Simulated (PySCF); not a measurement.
Gas-phase reaction: (CH3)3SiH + 3 CHF3 + 2 Si = 3 CH3SiF3 + C3H4 (propyne)

Energies from PySCF, thermal terms from the rigid-rotor harmonic-oscillator model, ideal gas at 1 bar. † marks an energy on the PBE0/def2-TZVP geometry and frequencies; other levels use their own. MP2 freezes the core. 6-31G* has spherical d functions here. Open shells (unrestricted): Si (multiplicity 3, electronic degeneracy 9); the rest are closed-shell singlets. Spin-orbit splitting is ignored; it lowers the true energy and changes the entropy of Si. B3LYP is the form with VWN-RPA correlation. MP2 isn't extrapolated to the basis-set limit; its ΔH°(298 K) is -2037.0 kJ in def2-SVP and -2324.8 kJ in def2-TZVPP. The harmonic model lacks anharmonicity and excited electronic states, which grow with temperature; levels with a mode under 35 cm⁻¹ are left out. Internal rotation in (CH3)3SiH, CH3SiF3 is treated as a harmonic vibration of one conformer, which makes the entropy rough.

ΔH° and ΔS° at 298 K: B3LYP/6-31G* -2053 kJ, -255 J/K; HF/6-31G* -1944 kJ, -258 J/K; M06-2X/def2-TZVP† -2285 kJ, -255 J/K; MP2/def2-TZVPP† -2325 kJ, -255 J/K; r2SCAN/def2-TZVP† -2235 kJ, -255 J/K.

**Question.** With the heat capacities included, give log10 K (1 bar) at 500, 600, 1800, 2000, 2500 K from B3LYP/6-31G*, HF/6-31G*, M06-2X/def2-TZVP†, MP2/def2-TZVPP†, r2SCAN/def2-TZVP†.

**Answer.** 
```json
[
 {"T (K)": "500", "B3LYP/6-31G*": "201.3", "HF/6-31G*": "189.7", "M06-2X/def2-TZVP†": "225.5", "MP2/def2-TZVPP†": "229.7", "r2SCAN/def2-TZVP†": "220.3"},
 {"T (K)": "600", "B3LYP/6-31G*": "165.7", "HF/6-31G*": "156.0", "M06-2X/def2-TZVP†": "185.8", "MP2/def2-TZVPP†": "189.3", "r2SCAN/def2-TZVP†": "181.5"},
 {"T (K)": "1800", "B3LYP/6-31G*": "47.2", "HF/6-31G*": "44.0", "M06-2X/def2-TZVP†": "53.9", "MP2/def2-TZVPP†": "55.1", "r2SCAN/def2-TZVP†": "52.5"},
 {"T (K)": "2000", "B3LYP/6-31G*": "41.3", "HF/6-31G*": "38.4", "M06-2X/def2-TZVP†": "47.4", "MP2/def2-TZVPP†": "48.4", "r2SCAN/def2-TZVP†": "46.1"},
 {"T (K)": "2500", "B3LYP/6-31G*": "30.7", "HF/6-31G*": "28.4", "M06-2X/def2-TZVP†": "35.6", "MP2/def2-TZVPP†": "36.4", "r2SCAN/def2-TZVP†": "34.5"}
]
```
